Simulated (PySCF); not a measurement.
**Assignment exercise: C$_{4}$H$_{6}$O**

Mapped SMILES: `[CH2:1]=[CH:2][C@@H:3]1[CH2:4][O:5]1`; H(Xn) means a hydrogen on atom n. Ha(C4) is cis to C2 on the ring; Ha(C1) is cis to C3; Hb(C4) is trans to C2 on the ring; Hb(C1) is trans to C3.

All values are calculated (PySCF 2.14.0 with density-fitted response routines): shieldings: GIAO PBE0/pcSseg-1, geometry from GFN2-xTB. Non-relativistic Hamiltonian, gas phase, a single conformation.

Scale: TMS for $^{13}$C, $^{1}$H (reference shieldings calculated alike).

Q: Assign these signals to the numbered atoms. $^{13}$C{$^{1}$H} NMR (computed): δ 148.9, 124.1, 52.6, 46.2.

A: 
| δ (ppm) | atoms | environment | reason |
| --- | --- | --- | --- |
| 148.9 | C2 | alkene CH | the olefinic region |
| 124.1 | C1 | terminal =CH2 carbon | an sp2 carbon of a C=C bond |
| 52.6 | C3 | epoxide ring carbon | the inductive effect lowers its shielding |
| 46.2 | C4 | epoxide ring carbon | – |

Q: Assign these signals to the numbered atoms. $^{1}$H NMR (500 MHz, computed): δ 5.82 (m, 1H), 5.78 (m, 1H), 5.56 (m, 1H), 2.98 (m, 1H), 2.72 (m, 1H), 2.33 (m, 1H).

A: 
5.82 → Ha(C1), hydrogen on a terminal =CH2 carbon: a vinylic proton, deshielded by the sp2 carbon and the C=C anisotropy
5.78 → H(C2), hydrogen on an alkene CH: olefinic region
5.56 → Hb(C1), hydrogen on a terminal =CH2 carbon: attached to an sp2 carbon and in the plane of the double bond
2.98 → H(C3), hydrogen on an epoxide ring carbon: its carbon carries O, hence the downfield position
2.72 → Hb(C4), hydrogen on an epoxide ring carbon
2.33 → Ha(C4), hydrogen on an epoxide ring carbon

Ha(C1) and H(C2) lie closer than the usual error of such a calculation, so a measured spectrum could show them in the other order.

Shifts are as computed. Against solution values, carbons near 30 ppm lie about +3 ppm off and those near 130 ppm about +5 ppm. Of 1211 compounds with measured shifts, 218 miss one by over three times the rms of a fit or turn the order of signals round; such compounds aren't used in these exercises. Multiplicities follow the n + 1 count of equivalent neighbours, as no J values were calculated; m marks all less simple cases, F and P coupling included.

Timing: the PBE0/pcSseg-1 NMR shielding run behind this (11 atoms in its input) took 25 s on one thread (processor not recorded).
